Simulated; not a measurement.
Cubic ReO3 was calculated with rVV10 (plane waves, PAW).

Numerical settings: plane-wave cutoff 520 eV, 14×14×14 k mesh, Fermi–Dirac smearing 0.05 eV, no spin polarisation, scalar-relativistic PAW data made under PBE.

Cell (relaxed at this level):

```yaml
crystal:
  lattice:
    - [3.79388, 0.00000, 0.00000]
    - [0.00000, 3.79388, 0.00000]
    - [0.00000, 0.00000, 3.79388]
  atoms:
    - { symbol: Re, position: [0.00000, 0.00000, 0.00000] }
    - { symbol: O, position: [0.50000, 0.00000, 0.00000] }
    - { symbol: O, position: [0.00000, 0.50000, 0.00000] }
    - { symbol: O, position: [0.00000, 0.00000, 0.50000] }
```

Task: Estimate the bulk modulus B0 and pressure derivative B′ of the bulk modulus that the calculation returns.

Result: 
bulk modulus B0: 234 GPa
pressure derivative B′ of the bulk modulus: 4.6

The run finds no gap.

Spin–orbit coupling is not included.

Static lattice: no zero-point or thermal effects.

It cost roughly 60 core-seconds of CPU time.
